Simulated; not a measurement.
We consider SnS (Pnma, No. 62), described by r²SCAN (PAW).

Numerical settings: plane-wave cutoff 560 eV, 8×8×4 k mesh (along the axes of the cell as run), Fermi–Dirac smearing 0.01 eV, scalar-relativistic PAW data made under PBE.

Energies at three volumes about the minimum:

| V (Å³/atom) | E − E_lowest (meV/atom) |
|---|---|
| 25.029 | 0.77 |
| 25.540 | 0.00 |
| 26.051 | 0.67 |

Fit a parabola by hand: where is the minimum, and what is the bulk modulus?

Slopes: (0.00 − 0.77)/(25.540 − 25.029) = -1.507 and (0.67 − 0.00)/(26.051 − 25.540) = 1.311 meV/Å³. Curvature E″ = 2 × (1.311 − (-1.507))/(26.051 − 25.029) = 5.515 meV/Å⁶. From the middle of the first interval, the slope vanishes at V0 = 25.2845 − (-1.507)/5.515 = 25.558 Å³/atom. B = V0 E″ = 25.558 × 5.515 meV/Å³ × 0.1602 GPa per meV/Å³ = 22.6 GPa. The full Birch–Murnaghan fit to all volumes gives V0 = 25.540 Å³/atom and B0 = 22.5 GPa.

Shape and atoms are relaxed at each volume.

Note: the relaxation could not lower the start's symmetry, so the cell can be a saddle point above a distorted one; the volume lies 5 % above that of the published cell; the bulk modulus comes from volumes at which shape and atoms were relaxed.

The program is a first-principles code.
